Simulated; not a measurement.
Input file:

```yaml
crystal:
  periodic: [false, false, false]
  atoms:
    - {symbol: Si, position_ang: [0.000000, -0.045652, -0.008585]}
    - {symbol: H, position_ang: [0.000000, 0.560052, -1.030577]}
    - {symbol: H, position_ang: [0.000000, 0.712000, 1.269789]}
basis:
  gaussian: {orbitals: cc-pVTZ-DK}
magnetization: {spin_polarized: false, initial_magnetization: 2}
correlation: {method: ccsd_t, electrons: outside_noble_gas}
```

```sh
$ dft run in.yaml --threads 1 --pin off --events-out ev --progress --plain --max-ram 2393MiB
```

Log:

```
352 factors; integrals over basis functions are off by at most 1.2e-3 eV
mean field evaluation 1: about -7906.2469 eV, gradient 8.6e0 eV
mean field evaluation 2: about -7906.2504 eV, gradient 8.6e0 eV
mean field evaluation 4: about -7907.0268 eV, gradient 7.4e-1 eV
mean field evaluation 8: about -7907.0340 eV, gradient 1.0e-3 eV
mean field evaluation 16: about -7907.0340 eV, gradient 4.3e-6 eV
mean field -7907.03399342 eV, -290.5781396782 hartree, gradient 4.3e-6 eV, S^2 2.000000; 0 other end points of the search recorded, 0 dependent functions left out
5 core orbitals not correlated: weight in the atoms' cores, before any rotation towards them, 1.000 or more for the frozen orbitals, at most 0.000 for the correlated occupied ones
reference -7907.03399342 eV, -290.5781396782 hartree; 4, 2 occupied and 53, 55 virtual orbitals, 352 factors
second order -2.47489980 eV of doubles, -0.03229615 eV of singles
cycle   1  -2.92005988 eV  change   -4.1e-1 eV  update   5.0e-2
cycle   2  -3.07956341 eV  change   -1.6e-1 eV  update   2.1e-2
cycle   3  -3.08671849 eV  change   -7.2e-3 eV  update   6.8e-3
cycle   4  -3.08680990 eV  change   -9.1e-5 eV  update   1.8e-3
cycle   5  -3.08670638 eV  change    1.0e-4 eV  update   6.8e-4
cycle   6  -3.08681888 eV  change   -1.1e-4 eV  update   2.6e-4
cycle   7  -3.08690685 eV  change   -8.8e-5 eV  update   9.4e-5
cycle   8  -3.08688922 eV  change    1.8e-5 eV  update   4.1e-5
cycle   9  -3.08687721 eV  change    1.2e-5 eV  update   1.6e-5
cycle  10  -3.08688155 eV  change   -4.3e-6 eV  update   4.0e-6
perturbative correction -0.07988987 eV, -0.0029358985 hartree
Total energy: -7910.20076484 eV, -290.6945163812 hartree
Relativity: scalar
```

Ran on 1 thread of Arm Neoverse V2, shared host: 0.9 s wall, 0.14 GiB peak host memory.
